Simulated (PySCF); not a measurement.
# C2H2F2 (vinylidene fluoride) at 6 levels

Wanted: a comparison of 6 runs (BLYP/aug-cc-pVDZ, PBE/aug-cc-pVDZ, SVWN5/aug-cc-pVDZ, TPSS/aug-cc-pVDZ, r2SCAN/aug-cc-pVDZ, revPBE/aug-cc-pVDZ) of C2H2F2 (vinylidene fluoride). 

The results are computed with PySCF 2.14.0.

1 further run of the same task is left out (set aside as unsound or not needed). Runs told in other sessions of the task aren't counted.

### Step 1. Starting point

C2H2F2: 6 atoms, total charge 0, spin state singlet. SMILES: `C=C(F)F`. The C2–F3 distance was set to 1.707 Å, away from the relaxed value.

Bond lengths: C1–C2 1.315 Å, C2–F4 1.313 Å, C1–H5 1.079 Å, C1–H6 1.079 Å. Angles: C1–C2–F4 125.2°, C2–C1–H5 119.7°, C2–C1–H6 119.7°, H5–C1–H6 120.6°. A long bond or contact: C2–F3 1.707 Å.

### Step 2. A single-point energy at BLYP/aug-cc-pVDZ (run 1)

The input, input.py:

```python
from pyscf import gto, dft

mol = gto.M(
    atom='''
C      0.052064     0.461700    -0.900636
C      0.272964    -0.403900     0.063864
F     -0.454900    -0.363600     1.607600
F      1.087164    -1.431400    -0.013236
H      0.562164     0.351300    -1.844636
H     -0.637636     1.275500    -0.740436
''',
    max_memory=1860,
    verbose=3,
    basis='aug-cc-pvdz',
)

myscf = dft.RKS(mol)
myscf.xc = 'blyp'
myscf.conv_tol = 1e-10
myscf.grids.level = 5
myscf.kernel()
if not myscf.converged:
    myscf = myscf.newton().run(myscf.mo_coeff, myscf.mo_occ)

e_final = myscf.e_tot
print(f'total energy: {e_final:.8f} hartree')
```

Launch:

```bash
$ OMP_NUM_THREADS=1 python input.py
```

Standard output:

```text
converged SCF energy = -277.015008710528
total energy: -277.01500871 hartree
```

Run time: 20 s. Hardware: 1 thread of Arm Neoverse V2, shared host; peak memory 0.57 GiB.

### Step 3. A single-point energy at PBE/aug-cc-pVDZ (run 2)

The input, run.py:

```python
from pyscf import gto, dft

system = gto.M(
    atom='''
C      0.098387     0.872487    -1.701955
C      0.515827    -0.763260     0.120685
F     -0.859636    -0.687104     3.037924
F      2.054442    -2.704954    -0.025012
H      1.062336     0.663861    -3.485857
H     -1.204957     2.410346    -1.399221
''',
    charge=0,
    unit='bohr',
    verbose=3,
    max_memory=1860,
    basis='aug-cc-pvdz',
    spin=0,
)

calc0 = dft.RKS(system, xc='pbe')
calc0.grids.level = 5
calc0.conv_tol = 1e-10
calc0.kernel()
if not calc0.converged:
    calc0 = calc0.newton().run(calc0.mo_coeff, calc0.mo_occ)

energy = calc0.e_tot
print('E = %.10f Eh' % energy)
```

Launch:

```bash
$ OMP_NUM_THREADS=1 python run.py
```

Standard output:

```text
converged SCF energy = -276.771900718453
E = -276.7719007185 Eh
```

Run time: 20 s. Hardware: 1 thread of Arm Neoverse V2, shared host; peak memory 0.57 GiB.

Runs 3 to 5 aren't shown in full; the table further down has their settings and results.

### Step 4. A single-point energy at revPBE/aug-cc-pVDZ (run 6)

The input, start.xyz:

```xyz
6
C2H2F2
C      0.052064     0.461700    -0.900636
C      0.272964    -0.403900     0.063864
F     -0.454900    -0.363600     1.607600
F      1.087164    -1.431400    -0.013236
H      0.562164     0.351300    -1.844636
H     -0.637636     1.275500    -0.740436
```

The input, job.py:

```python
from pyscf import gto, dft

mol = gto.M(
    atom='start.xyz',
    max_memory=1860,
    verbose=3,
    spin=0,
    basis='aug-cc-pvdz',
)

mf = dft.RKS(mol)
mf.xc = 'revpbe'
mf.grids.level = 5
mf.conv_tol = 1e-10
mf.kernel()
if not mf.converged:
    mf = mf.newton().run(mf.mo_coeff, mf.mo_occ)

e_final = mf.e_tot
print('Final energy', e_final)
```

Launch:

```bash
$ OMP_NUM_THREADS=1 python job.py
```

Standard output:

```text
converged SCF energy = -276.97543881316
Final energy -276.9754388131603
```

It took 20 s on 1 thread of Arm Neoverse V2, shared host; peak memory 0.57 GiB.

### Step 5. The series

| run | level | energy (Eh) | dipole moment (D) | HOMO energy (eV) | LUMO energy (eV) | wall time |
| --- | --- | --- | --- | --- | --- | --- |
| 1 | BLYP/aug-cc-pVDZ | -277.015009 | 2.84 | -7.16 | -2.78 | 20 s |
| 2 | PBE/aug-cc-pVDZ | -276.771901 | 2.81 | -7.27 | -2.83 | 20 s |
| 3 | SVWN5/aug-cc-pVDZ | -275.067797 | 2.87 | -7.46 | -3.06 | 14 s |
| 4 | TPSS/aug-cc-pVDZ | -277.087005 | 2.86 | -7.30 | -2.62 | 46 s |
| 5 | r2SCAN/aug-cc-pVDZ | -276.921701 | 2.89 | -7.56 | -2.54 | 45 s |
| 6 | revPBE/aug-cc-pVDZ | -276.975439 | 2.79 | -7.20 | -2.74 | 20 s |

### Step 6. Outcome

| quantity | value |
| --- | --- |
| run 6: total energy | -276.97544 Eh |
| run 6: dipole moment | 2.79 D |
| run 6: HOMO energy | -7.20 eV |
| run 6: LUMO energy | -2.74 eV |
| run 6: HOMO–LUMO gap | 4.46 eV |

**Reading.** The dipole moment (its size) runs from 2.79 D (revPBE/aug-cc-pVDZ) to 2.89 D (r2SCAN/aug-cc-pVDZ). The HOMO–LUMO gap runs from 4.39 eV (BLYP/aug-cc-pVDZ) to 5.01 eV (r2SCAN/aug-cc-pVDZ). Totals of different functionals can't be ranked against each other. All runs together took 2.7 min, the longest 46 s.
